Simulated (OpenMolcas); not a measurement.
**One shape, several levels: doublet [PNH4]+**

Wanted: a comparison of 6 runs (ROHF/STO-3G, UB3LYP/STO-3G, UM06-2X/STO-3G, UPBE/STO-3G, ROMP2/STO-3G, ROCCSD(T)/STO-3G) of doublet [PNH4]+. 

The calculation is run with OpenMolcas 26.06.

**1. The molecule**

[PNH4]+ has 6 atoms, charge +1, and is taken as a doublet. SMILES of the parent species: `N=[PH3]`. The shape is that of a GFN2-xTB optimisation. That shape belongs to the parent species and isn't relaxed for this state.

Bond lengths: N1–P2 1.541 Å, N1–H3 1.008 Å, P2–H4 1.400 Å, P2–H5 1.400 Å, P2–H6 1.376 Å. Angles: N1–P2–H4 122.7°, N1–P2–H5 122.7°, N1–P2–H6 107.3°, P2–N1–H3 115.5°, H4–P2–H5 97.9°, H4–P2–H6 101.3°, H5–P2–H6 101.2°.

**2. The energy at ROHF/STO-3G (run 1)**

step1.inp

```
&GATEWAY
 BasLib=$CurrDir
 BasisSet
 N.STO-3G....
 N1 0.614450 -0.712610 0.868100 angstrom
 End of Basis
 BasisSet
 P.STO-3G....
 P2 -0.156770 0.225050 -0.081540 angstrom
 End of Basis
 BasisSet
 H.STO-3G....
 H3 1.035260 -1.519270 0.433750 angstrom
 H4 -1.299680 -0.179570 -0.781270 angstrom
 H5 0.465280 0.930830 -1.118320 angstrom
 H6 -0.658550 1.255570 0.679280 angstrom
 End of Basis

&SEWARD

&SCF
 UHF
 Charge=1
 Spin=2
 Scramble=0.25
 PrOrbitals=1 1

&RASSCF
 FileOrb=$Project.UnaOrb
 Spin=2
 Nactel=1 0 0
 Inactive=12
 Ras2=1
 OutOrbitals=Canonical
 OrbListing=Nothing
```

The basis set STO-3G is read from a file made from the Basis Set Exchange's data (not shown).

Command:

```
$ export MOLCAS_MEM=1860
$ pymolcas step1.inp > step1.log
```

The log of the run:

```text
--- Start Module: gateway ---
[...]
--- Stop Module: gateway /rc=_RC_ALL_IS_WELL_ ---
[...]
      Basis functions           18
[...]
--- Start Module: scf ---
[...]
       Convergence after  17 Iterations
[...]
::    Total SCF energy                               -392.6714493210
[...]
      Total spin, S                                     0.5051049722
[...]
--- Stop Module: scf /rc=_RC_ALL_IS_WELL_ ---
--- Start Module: rasscf ---
[...]
      Number of active orbitals                  1
[...]
      Spin quantum number                      0.5
[...]
      Active orbitals                            1
[...]
      Number of CSFs                             1
[...]
      Number of root(s) required                 1
[...]
      Convergence after  6 iterations
[...]
      printout of CI-coefficients larger than  0.05 for root  1
      energy=    -392.668628
      conf/sym  1     Coeff  Weight
             1  u   1.00000 1.00000
      Natural orbitals and occupation numbers for root  1
      sym 1:   1.000000
      ************************************************************************************************************************
      *                                                    Final results                                                     *
[...]
::    RASSCF root number  1 Total energy:   -392.66862755
[...]
      Total electronic charge=   25.000000
      Total            charge=    1.000000
[...]
      Dipole Moment (debye):
      Origin of the operator (angstrom)=    0.0671   -0.0514    0.1803
                   X= -7.9403E-01               Y=  3.6414E-01               Z= -2.9278E+00           Total=  3.0553E+00
      Center of Charge (angstrom)
[...]
--- Stop Module: rasscf /rc=_RC_ALL_IS_WELL_ ---
[...]
```

It took 2.4 s on 1 thread of Intel Xeon Platinum 8488C (Sapphire Rapids), shared host; peak memory 0.37 GiB.

**3. The energy at UB3LYP/STO-3G (run 2)**

job.input

```
>>> EXPORT MOLCAS_PRINT=2

&GATEWAY
  BasLib=$CurrDir
  BasisSet
  N.STO-3G....
  N1 0.614450 -0.712610 0.868100 angstrom
  End of Basis
  BasisSet
  P.STO-3G....
  P2 -0.156770 0.225050 -0.081540 angstrom
  End of Basis
  BasisSet
  H.STO-3G....
  H3 1.035260 -1.519270 0.433750 angstrom
  H4 -1.299680 -0.179570 -0.781270 angstrom
  H5 0.465280 0.930830 -1.118320 angstrom
  H6 -0.658550 1.255570 0.679280 angstrom
  End of Basis

&SEWARD
  GridInput
  Grid=UltraFine
  End of Grid

&SCF
  UHF
  Charge=1
  Spin=2
  KSDFT=B3LYP
  Thresholds=1e-10 1e-07 1e-07 1e-05
  PrOrbitals=1 1
```

The basis set STO-3G is read from a file made from the Basis Set Exchange's data (not shown).

Command:

```
$ export MOLCAS_MEM=1860
$ pymolcas job.input > job.log
```

The log of the run:

```text
--- Start Module: gateway ---
[...]
--- Stop Module: gateway /rc=_RC_ALL_IS_WELL_ ---
--- Start Module: seward ---
[...]
      Basis functions           18
--- Stop Module: seward /rc=_RC_ALL_IS_WELL_ ---
--- Start Module: scf ---
[...]
       Convergence after  17 Iterations
[...]
::    Total KS-DFT energy                            -393.5504943090
[...]
      Total spin, S                                     0.5017631423
[...]
      Total electronic charge=   25.000000
      Total            charge=    1.000000
[...]
      Dipole Moment (debye):
      Origin of the operator (angstrom)=    0.0671   -0.0514    0.1803
                   X= -7.0107E-01               Y=  2.7420E-01               Z= -2.7411E+00           Total=  2.8426E+00
      Center of Charge (angstrom)
[...]
--- Stop Module: scf /rc=_RC_ALL_IS_WELL_ ---
[...]
```

It took 9 s on 1 thread of Intel Xeon Platinum 8488C (Sapphire Rapids), shared host; peak memory 0.37 GiB.

Runs 3 to 5 aren't shown in full; the table further down has their settings and results.

**4. A single-point energy at ROCCSD(T)/STO-3G (run 6)**

job.inp

```
>>> EXPORT MOLCAS_PRINT=2

&GATEWAY
  BASLIB
  $CurrDir
  BASISSET
  N.STO-3G....
  N1 0.614450 -0.712610 0.868100 angstrom
  End of Basis
  BASISSET
  P.STO-3G....
  P2 -0.156770 0.225050 -0.081540 angstrom
  End of Basis
  BASISSET
  H.STO-3G....
  H3 1.035260 -1.519270 0.433750 angstrom
  H4 -1.299680 -0.179570 -0.781270 angstrom
  H5 0.465280 0.930830 -1.118320 angstrom
  H6 -0.658550 1.255570 0.679280 angstrom
  End of Basis

&SEWARD

&SCF
  UHF
  CHARGE
  1
  SPIN
  2
  THRESHOLDS
  1e-10 1e-07 1e-07 1e-05
  PRORBITALS
  1 1

&RASSCF
  FILEORB
  $Project.UnaOrb
  SPIN
  2
  NACTEL
  1 0 0
  INACTIVE
  12
  RAS2
  1
  OUTORBITALS
  Canonical
  ORBLISTING
  Nothing

&MOTRA
  JOBIPH
  FROZEN
  6

&CCSDT
  CCT
  TRIPLES
  3
  ITERATIONS
  80
  ACCURACY
  1e-08
  EXTRAPOLATION
  5 4
```

The basis set STO-3G is read from a file made from the Basis Set Exchange's data (not shown).

Command:

```
$ export MOLCAS_MEM=1860
$ pymolcas job.inp > job.log
```

The log of the run:

```text
--- Start Module: gateway ---
[...]
--- Stop Module: gateway /rc=_RC_ALL_IS_WELL_ ---
[...]
      Basis functions           18
[...]
       Convergence after  21 Iterations
[...]
::    Total SCF energy                               -392.6714493210
[...]
      Total spin, S                                     0.5051047583
[...]
      Number of active orbitals                  1
[...]
      Spin quantum number                      0.5
[...]
      Active orbitals                            1
[...]
      Number of CSFs                             1
[...]
      Number of root(s) required                 1
[...]
      Convergence after  6 iterations
[...]
      printout of CI-coefficients larger than  0.05 for root  1
      energy=    -392.668628
      conf/sym  1     Coeff  Weight
             1  u   1.00000 1.00000
      Natural orbitals and occupation numbers for root  1
      sym 1:   1.000000
      ************************************************************************************************************************
      *                                                    Final results                                                     *
[...]
::    RASSCF root number  1 Total energy:   -392.66862755
[...]
      Total electronic charge=   25.000000
      Total            charge=    1.000000
[...]
      Dipole Moment (debye):
      Origin of the operator (angstrom)=    0.0671   -0.0514    0.1803
                   X= -7.9404E-01               Y=  3.6414E-01               Z= -2.9278E+00           Total=  3.0553E+00
      Center of Charge (angstrom)
[...]
--- Start Module: motra ---
[...]
--- Start Module: ccsdt ---
[...]
      Convergence after                    17  Iterations
      Total energy (diff) :    -392.77503037      -0.00000001
[...]
 METHOD                       : CCSD+T(CCSD)+<T3(1)WT1>+<T3(1)UT2> = CCSD(T)
[...]
       CCSD     =      -392.7750303706819
[...]
```

Wall time 2.9 s (1 thread of Intel Xeon Platinum 8488C (Sapphire Rapids), shared host); peak memory 0.37 GiB.

**5. All runs side by side**

| run | level | scramble | integration grid | SCF convergence threshold | energy (Eh) | wall time |
| --- | --- | --- | --- | --- | --- | --- |
| 1 | ROHF/STO-3G | 0.25 | – | – | -392.668628 | 2.4 s |
| 2 | UB3LYP/STO-3G | – | UltraFine | 1e-10 | -393.550494 | 9 s |
| 3 | UM06-2X/STO-3G | – | UltraFine | 1e-10 | -393.546090 | 11 s |
| 4 | UPBE/STO-3G | – | UltraFine | 1e-10 | -393.304749 | 7.8 s |
| 5 | ROMP2/STO-3G | – | – | 1e-10 | -392.745113 | 2.6 s |
| 6 | ROCCSD(T)/STO-3G | – | – | 1e-10 | -392.776239 | 2.9 s |

**6. Summary of results**

| quantity | value |
| --- | --- |
| run 6: total energy | -392.77624 Eh |
| run 6: (T) correction | -1.21 mEh |

What this shows: Totals of different functionals can't be ranked against each other. In runs 1, 2, 3, 4, 5, 6 the basis is minimal, so dipoles, gaps and forces are rough. All runs together took 36 s, the longest 11 s.
